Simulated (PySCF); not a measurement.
Gas-phase reaction: 3 CH₂Cl + 2 CCl = C₅H₆ (cyclopentadiene) + 5 Cl

Method: PySCF energies (xtb for GFN2) plus ideal-gas RRHO corrections (1 bar). † marks an energy on the PBE0/def2-TZVP geometry and frequencies; other levels use their own. CCSD(T) freezes the core. 6-31G* has spherical d functions here. Open shells (unrestricted): CH₂Cl (multiplicity 2), CCl (multiplicity 2), Cl (multiplicity 2); the rest are closed-shell singlets. GFN2 has no spin-polarisation term. Spin-orbit splitting is ignored; it lowers the true energy and changes the entropy of CCl, Cl. B3LYP is the form with VWN-RPA correlation. CH₂Cl: computed as isolated molecules; such fragments, hydroxides, amides, oligomers or adducts are transient or little studied in the gas. CCSD(T) isn't extrapolated to the basis-set limit. Warning, point group unlike the PBE0 one: C₅H₆ (cyclopentadiene), CH₂Cl (GFN2-xTB, HF/6-31G*).

```
level               ΔH°(298 K), kJ
------------------  --------------
B3LYP/def2-TZVP†              -432
CCSD(T)/def2-SVP†             -603
GFN2-xTB                      -677
HF/6-31G*                     -579
HF/def2-TZVP†                  ___
PBE0/def2-QZVP†                ___
r2SCAN/def2-TZVP†              ___
ωB97X-V/def2-TZVP†             ___
```

Task: Complete the blanks.

Result: 
- HF/def2-TZVP†, ΔH°(298 K), kJ: -522
- PBE0/def2-QZVP†, ΔH°(298 K), kJ: -424
- r2SCAN/def2-TZVP†, ΔH°(298 K), kJ: -374
- ωB97X-V/def2-TZVP†, ΔH°(298 K), kJ: -438
